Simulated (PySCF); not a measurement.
Isomers of C5H13P, mass 104.075 u with the commonest isotopes. Method used: wB97X-D/def2-SVPD in PySCF (dipole) on a GFN2-xTB geometry, gas phase. One conformer each, none proved a minimum here; rigid rotors.

Task: Order these by out-of-plane moment Σ m c² = (Ia + Ib − Ic)/2, smallest first.
A. `CPC(C)(C)C`
B. `[CH3:1][CH2:2][CH2:3][CH2:4][PH:5][CH3:6]` with C1–C2–C3–C4 180°, C2–C3–C4–P5 -178°, C3–C4–P5–C6 -170°
C. `[CH3:1][PH:2][CH2:3][CH:4]([CH3:5])[CH3:6]` with C1–P2–C3–C4 177°, P2–C3–C4–C5 63°
D. `[CH3:1][CH2:2][P:3]([CH3:4])[CH2:5][CH3:6]` with C1–C2–P3–C4 78°, C2–P3–C5–C6 -177°

Result: B (10.10 u·Å²), C (17.40 u·Å²), D (23.79 u·Å²), A (58.52 u·Å²).

Task: Order these by rotational constant C, largest first.
A. `[CH3:1][PH:2][CH2:3][CH:4]([CH3:5])[CH3:6]` with C1–P2–C3–C4 177°, P2–C3–C4–C5 63°
B. `CPC(C)(C)C`
C. `[CH3:1][CH2:2][CH2:3][CH2:4][PH:5][CH3:6]` with C1–C2–C3–C4 180°, C2–C3–C4–P5 -178°, C3–C4–P5–C6 -170°
D. `[CH3:1][CH2:2][P:3]([CH3:4])[CH2:5][CH3:6]` with C1–C2–P3–C4 78°, C2–P3–C5–C6 -177°

Result: B (1899 MHz), D (1368 MHz), A (1199 MHz), C (888.9 MHz).

Task: Order these by rotational constant A, smallest first.
A. `CPC(C)(C)C`
B. `[CH3:1][PH:2][CH2:3][CH:4]([CH3:5])[CH3:6]` with C1–P2–C3–C4 177°, P2–C3–C4–C5 63°
C. `[CH3:1][CH2:2][CH2:3][CH2:4][PH:5][CH3:6]` with C1–C2–C3–C4 180°, C2–C3–C4–P5 -178°, C3–C4–P5–C6 -170°
D. `[CH3:1][CH2:2][P:3]([CH3:4])[CH2:5][CH3:6]` with C1–C2–P3–C4 78°, C2–P3–C5–C6 -177°

Result: A (3676 MHz), D (5214 MHz), B (5667 MHz), C (10090 MHz).

```
    SMILES  point group  Ia (u·Å²)  Ib (u·Å²)  Ic (u·Å²)      κ  μa (D)  μb (D)  μc (D)
    CCCCPC           C1      50.09     538.64     568.53  -0.99    0.29    1.24    0.51
CPC(C)(C)C           C1     137.47     245.76     266.20  -0.82    0.35    1.21    0.47
  CCP(C)CC           Cs      96.93     320.08     369.43  -0.89    0.00    0.08    1.33
  CPCC(C)C           C1      89.17     367.15     421.52  -0.92    0.22    0.88    0.85
```

Timing: 4 timed runs behind this (TDDFT wB97X-D/def2-SVPD; inputs of 19 atoms) took 21 to 46 s of wall time each, on one thread of various AMD EPYC and Arm Neoverse processors. The hosts were shared, so the times are rough.
